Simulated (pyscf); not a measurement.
## Routes from HO–SiH: (SMILES O[SiH]) [singlet] + HO–SiH₃ (SMILES O[SiH3])

Candidate steps break at most two bonds and form at most two. Each was searched with GFN2-xTB (tblite) first. Optimised with ωB97X-D3(BJ)/def2-SVP in PySCF. Energies: ωB97M-D3(BJ)/def2-TZVP, kcal/mol, from the separated reactants, singlet surface; ΔG‡ with ideal gas, 1 atm, RRHO with modes under 100 cm⁻¹ raised to 100, one conformer, R ln 2 for chiral ones without a mode under 150 cm⁻¹.

```
products                                  type   ΔE‡     ΔE  ΔG‡ 298 K  ΔG‡ 900 K  ν‡ (cm⁻¹)
-----------------  ---------------------------  ----  -----  ---------  ---------  ---------
HO–SiH(OH)–SiH₃                      insertion  -0.7  -44.0       11.8       35.3       223i
O=SiH–O–SiH₃ + H₂  concerted two-bond exchange  57.6  -28.0       65.0       88.3      1368i
```

Row 1: On the reactant side the descent ends in an adduct with a O–Si contact, 11.0 kcal/mol under the separated species and 4.6 kcal/mol under the saddle at ωB97X-D3(BJ)/def2-TZVP. Row 2: On the reactant side the descent ends in an adduct with a O–Si contact (not fully relaxed), 11.0 kcal/mol under the separated species and 68.3 kcal/mol under the saddle at ωB97X-D3(BJ)/def2-TZVP. 

Candidates for which no direct saddle was found, with how the search ended (this doesn't prove that none exists):
- HO–SiH₂–O–SiH₃: saddle search did not converge

Plain bond fissions and candidates not yet searched are not listed, and one of them may be faster. Each barrier is that of the saddle found; lower ones may exist. A restricted solution here is unstable towards spin polarisation, so biradical character is likely and single-reference numbers are less safe.
